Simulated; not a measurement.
System: rock-salt SrSe. Method: BLYP (PAW).

From the output:

```
Crystal: 2 atoms, lattice volume = 69.214 Å³
Basis set: ecut = 520 eV, 1837 PW (Γ), exchange–correlation on 72×72×72 points (8 copies of the dense FFT grid, shifted against one another)
Bands: 17, of which v1, the nominal top of the filled ones, is band 13 counted from 1 (12 counted from 0)
Symmetry: 48 space group operations
Space group: Fm-3m (ITA 225), of the structure as read, at distance tolerance 4.1e-5 Å
k-points: 47 of 1000
Functional: x = b88, c = lyp
SCF iter   1: F=—  HF=-9041.154357 eV  |F-HF|=—  |Δ(HF+E_count)|=         —  Δρ=5.27e-3  dr2=2.61e-2
SCF iter   2: F=—  HF=-9041.147853 eV  |F-HF|=—  |Δ(HF+E_count)|=   6.50e-3  Δρ=1.21e-3  dr2=1.39e-3
  ...
SCF iter   6: F=—  HF=-9041.147448 eV  |F-HF|=—  |Δ(HF+E_count)|=   2.65e-7  Δρ=3.22e-6  dr2=7.09e-9
SCF iter   7: F=-9041.147448 eV  HF=-9041.147448 eV  |F-HF|=2.18e-11  |Δ(HF+E_count)|=   2.03e-8  Δρ=3.85e-7  dr2=7.99e-11
SCF 1 converged in 7 iterations: F = -9041.147448 eV  dr2 = 7.99e-11
SCF converged after 7 iterations
Free energy (F): -9041.147448 eV
Internal energy: -9041.147448 eV  (E = F + TS)
E sigma→0 (E₀):  -9041.147448 eV
Fermi energy:    7.013828 eV
--- Forces (eV/Å), atoms counted from 1 ---
  atom   1  Sr    -0.00000000     0.00000000    -0.00000000
  atom   2  Se     0.00000000    -0.00000000     0.00000000
--- Stress (GPa, compression-positive) ---
       -1.957971      -0.000000       0.000000
       -0.000000      -1.957971       0.000000
        0.000000       0.000000      -1.957971
  P = ⅓ Tr σ = -1.9580 GPa (-19.580 kbar)
```

Task: Write an input file that could have produced this run (the log leaves some choices open).

Result: Several could match; the one computed here: 
Input:
```yaml
crystal:
  lattice:
    - [0.0, 3.2587727333, 3.2587727333]
    - [3.2587727333, 0.0, 3.2587727333]
    - [3.2587727333, 3.2587727333, 0.0]
  atoms:
    - { symbol: Sr, position: [0.0, 0.0, 0.0] }
    - { symbol: Se, position: [0.5, 0.5, 0.5] }
basis:
  ecutwfc: 520
  ecutrho_ratio: 4
  xc_grid: 2
kpoints:
  mp_grid: { grid: [10, 10, 10] }
hamiltonian:
  xc: blyp
  dispersion: none
  pseudopotentials: { kind: paw }
scf:
  occupations: { method: fermi_dirac, width: 0.01 }
  convergence: { dr2_threshold: 0.0000000002 }
output:
  forces: true
  stress: true
  eigenvalues: true
```

The cell is one volume of an energy–volume scan, off the minimum.

The PAW data were made under PBE.

Note: the cell is over a tenth larger than the published one: the level's own overestimate first of all, though another phase or state, or a fault of the published cell, is possible.

Computing time: about 6 core-seconds (a rough figure).

The program is a quantum-chemistry and plane-wave code.
